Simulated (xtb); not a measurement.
C4H5, quartet, geometry from GFN2-xTB of the parent state (a state made from the parent by changing its charge; the spin is typed, not shown lowest); GFN0-xTB in xtb.

Here is a job for xtb.
```
$ xtb mol.xyz --gfn 0 --chrg 0 --uhf 3 --json

# file mol.xyz
9

C     -0.00335947    -0.71313637     0.73014498
C      0.05807930     0.67991703     0.79159473
C     -0.05867858    -0.80712934    -0.66134835
C      0.00338121     0.71775244    -0.73487114
H     -0.00697050    -1.47967539     1.51496629
H     -0.48704778     1.36116449     1.45853372
H      0.48642934    -1.49244489    -1.32412223
H      0.89376966     1.13784104    -1.23176299
H     -0.88271553     1.20869220    -1.17073608
```

Q: Write the output that xtb gives for this input, abridged.

A: 
```
   ID    Z sym.   atoms
    1    6 C      1-4
    2    1 H      5-9

           -------------------------------------------------
          |                Calculation Setup                |
           -------------------------------------------------

           -------------------------------------------------
          |                 G F N 0 - x T B                 |
           -------------------------------------------------

          ...................................................
          :                      SETUP                      :
          :.................................................:
          :  # basis functions                  26          :
          :  # atomic orbitals                  26          :
          :  # shells                           18          :
          :  # electrons                        21          :
          :  electronic temp.          300.0000000     K    :
          :  accuracy                    1.0000000          :
          :  -> integral cutoff          0.2500000E+02      :
          :  -> integral neglect         0.1000000E-07      :
          ...................................................

         :::::::::::::::::::::::::::::::::::::::::::::::::::::
         ::                     SUMMARY                     ::
         :::::::::::::::::::::::::::::::::::::::::::::::::::::
         :: total energy             -10.888798725710 Eh    ::
         :: gradient norm              0.222183844964 Eh/a0 ::
         :: HOMO-LUMO gap              3.044298605076 eV    ::
         ::.................................................::
         :: H0 energy                -11.054893982944 Eh    ::
         :: repulsion energy           0.175673044926 Eh    ::
         :: electrostat energy        -0.007742886434 Eh    ::
         :: -> Gsolv                   0.000000000000 Eh    ::
         ::    -> Gsasa                0.000000000000 Eh    ::
         ::    -> Gshift               0.000000000000 Eh    ::
         :: dispersion energy         -0.001834901258 Eh    ::
         :: short-range corr.          0.000000000000 Eh    ::
         :: add. restraining           0.000000000000 Eh    ::
         :: total charge               0.000000000000 e     ::
         :::::::::::::::::::::::::::::::::::::::::::::::::::::

           -------------------------------------------------
          |                Property Printout                |
           -------------------------------------------------

    * Orbital Energies and Occupations

         #    Occupation            Energy/Eh            Energy/eV
      -------------------------------------------------------------
         1        2.0000           -0.6409999             -17.4425
         2        2.0000           -0.6057126             -16.4823
         3        2.0000           -0.6029521             -16.4072
         4        2.0000           -0.5751243             -15.6499
         5        2.0000           -0.5640350             -15.3482
         6        2.0000           -0.5452953             -14.8382
         7        2.0000           -0.5069204             -13.7940
         8        2.0000           -0.4848378             -13.1931
         9        2.0000           -0.4671551             -12.7119
        10        1.0000           -0.4394954             -11.9593
        11        1.0000           -0.3767182             -10.2510
        12        1.0000           -0.2526152              -6.8740 (HOMO)
        13                         -0.1407393              -3.8297 (LUMO)
        14                         -0.1258187              -3.4237
        15                         -0.1229684              -3.3461
        16                         -0.0903031              -2.4573
        17                         -0.0845891              -2.3018
        18                         -0.0196959              -0.5360
        19                          0.0213808               0.5818
        20                          0.1335606               3.6344
        21                          0.1751650               4.7665
        22                          0.2084597               5.6725
        23                          0.2127126               5.7882
       ...                                ...                  ...
        26                          0.6441705              17.5288
      -------------------------------------------------------------
                  HL-Gap            0.1118759 Eh            3.0443 eV
             Fermi-level            0.0000000 Eh            0.0000 eV

     #   Z          covCN         q      C6AA      α(0)
     1   6 C        3.276    -0.051    29.529     8.737
     2   6 C        3.203    -0.149    32.905     9.321
     3   6 C        3.203    -0.149    32.905     9.321
     4   6 C        4.187    -0.011    23.173     6.923
     5   1 H        0.924     0.076     2.025     2.225
     6   1 H        0.923     0.093     1.851     2.128
     7   1 H        0.923     0.093     1.851     2.128
     8   1 H        0.923     0.049     2.328     2.386
     9   1 H        0.923     0.049     2.328     2.386

 Mol. C6AA /au·bohr⁶  :        834.928687
 Mol. C8AA /au·bohr⁸  :      20086.519310
 Mol. α(0) /au        :         45.556191

Wiberg/Mayer (AO) data.
largest (>0.10) Wiberg bond orders for each atom

 ---------------------------------------------------------------------------
     #   Z sym  total        # sym  WBO       # sym  WBO       # sym  WBO
 ---------------------------------------------------------------------------
     1   6 C    3.188 --     3 C    1.049     2 C    1.049     5 H    0.965
     2   6 C    3.168 --     1 C    1.049     4 C    1.020     6 H    0.955
     3   6 C    3.168 --     1 C    1.049     4 C    1.020     7 H    0.955
     4   6 C    3.976 --     2 C    1.020     3 C    1.020     9 H    0.935
                             8 H    0.935
     5   1 H    0.990 --     1 C    0.965
     6   1 H    1.004 --     2 C    0.955
     7   1 H    1.004 --     3 C    0.955
     8   1 H    1.000 --     4 C    0.935
     9   1 H    1.000 --     4 C    0.935
 ---------------------------------------------------------------------------

Topologies differ in total number of bonds
Writing topology from bond orders to xtbtopo.mol

 dipole moment from electron density (au)
     X       Y       Z
   0.0015   0.3117  -0.3191  total (Debye):    1.134

           -------------------------------------------------
          | TOTAL ENERGY              -10.888798725710 Eh   |
          | GRADIENT NORM               0.222183844964 Eh/α |
          | HOMO-LUMO GAP               3.044298605076 eV   |
           -------------------------------------------------

normal termination of xtb
```
